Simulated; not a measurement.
Reaction: CHN (formonitrile, SMILES C#N) + H+ → CH2N+ (SMILES C#[NH+])
Each species at its own B3LYP-D3(BJ)/def2-TZVP minimum.

Total energies in hartree. Radicals and triplets start from unrestricted determinants; spin-orbit coupling is neglected. Correlated methods leave the cores frozen. No relativity.

```tsv
species	HF/cc-pVTZ	CCSD(T)/cc-pVTZ	HF/cc-pVQZ	CCSD(T)/cc-pVQZ	CCSDT(Q)/cc-pVTZ
1: CHN (formonitrile, SMILES C#N)	-92.90894	-93.27480	-92.91529	-93.30107	-93.27619
2: CH2N+ (SMILES C#[NH+])	-93.19629	-93.55678	-93.20257	-93.58209	-93.55797
```

Task: Work out the proton affinity (enthalpy at 298 K, B3LYP-D3(BJ) rigid-rotor harmonic-oscillator terms), positive where energy is released in kJ/mol: take Hartree-Fock from cc-pVQZ, extrapolate the CCSD(T) correlation energy as X^-3 (X = 3, 4), and add CCSDT(Q) - CCSD(T) in cc-pVTZ. The further terms named in the bracket sum to -0.00928 hartree. 1 hartree = 2625.5 kJ/mol.

Result: 
Species 1: correlation (64·(-0.38578) - 27·(-0.36586))/37 = -0.40032; step -0.00139; E1 = -92.91529 + (-0.40032) + (-0.00139) = -93.31700
H+ has no electrons: E = 0
Species 2: correlation (64·(-0.37952) - 27·(-0.36049))/37 = -0.39341; step -0.00119; E2 = -93.20257 + (-0.39341) + (-0.00119) = -93.59717
+1·E1 -1·E2 -0.00928 = 0.27089 hartree = 711.2 kJ/mol.
